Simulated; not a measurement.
MgSiN₂ (Pna2₁, No. 33) was calculated with LDA (PAW).

Settings: plane-wave cutoff 520 eV, 6×6×8 k mesh (along the axes of the cell as run), Fermi–Dirac smearing 0.01 eV, scalar-relativistic PAW data made under PBE.

Cell (measured lattice):

```
MgN2Si
1.0
    5.27080     0.00000     0.00000
    0.00000     6.46920     0.00000
    0.00000     0.00000     4.98400
Si Mg N
4 4 8
Direct
  0.56930   0.37510   0.00000
  0.43070   0.62490   0.50000
  0.93070   0.87510   0.50000
  0.06930   0.12490   0.00000
  0.58450   0.87750   0.98660
  0.41550   0.12250   0.48660
  0.91550   0.37750   0.48660
  0.08450   0.62250   0.98660
  0.60860   0.84470   0.41020
  0.39140   0.15530   0.91020
  0.89140   0.34470   0.91020
  0.10860   0.65530   0.41020
  0.54860   0.40440   0.34720
  0.45140   0.59560   0.84720
  0.95140   0.90440   0.84720
  0.04860   0.09560   0.34720
```

Predict the band gap and smallest direct gap on the k points sampled.


band gap: 4.13 eV (indirect)
smallest direct gap on the k points sampled: 4.57 eV

Note: cell and atoms aren't relaxed at this level (largest force component 0.15 eV/Å, pressure -4.2 GPa).

The computed numbers hold no vibrational or temperature effects.

Cost on a shared machine: roughly 5 core-minutes.
